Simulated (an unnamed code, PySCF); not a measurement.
Molecule: LiO (charge 0, doublet). 
Geometry from a B3LYP-D3(BJ)/def2-TZVP (unnamed code) optimisation:
SMILES: [Li][O]
```xyz
2

Li     0.0000     0.0000    -1.2241
O      0.0000     0.0000     0.4590
```
Charge 0, spin multiplicity 2.


Property: enthalpy of formation at 298 K (from the atomisation energy, B3LYP-D3(BJ)/def2-TZVP harmonic zero-point and thermal terms from PySCF, and the atoms' enthalpies of formation in the G2/97 table; no spin-orbit terms, and no core term in the frozen-core levels), in kJ/mol. Valence correlation only, unless marked. Open shells are spin-unrestricted. Spin-orbit coupling is left out. No relativistic terms. FCI takes restricted orbitals. The coupled-cluster limit lacks core correlation, which all-electron functionals hold. Basis-set limits of correlation are two-point, X^-3; Hartree-Fock from the larger set.

```
level                       program  enthalpy of formation at 298 K (kJ/mol)
-------------------  --------------  ---------------------------------------
HF/6-31G*                   unnamed                                    254.0
B3LYP-D4/def2-TZVPD  unnamed + dftd4                                     50.9
PBE0-D4/def2-TZVPD  unnamed + dftd4                                     72.8
BHLYP-D4/def2-TZVPD  unnamed + dftd4                                     83.2
```

Task: Estimate the value at CCSD(T)/CBS(def2-TZVPPD,def2-QZVPPD) as computed with the unnamed code.

Result: 58.5 kJ/mol, so BHLYP-D4/def2-TZVPD differs from it by 24.7 kJ/mol.
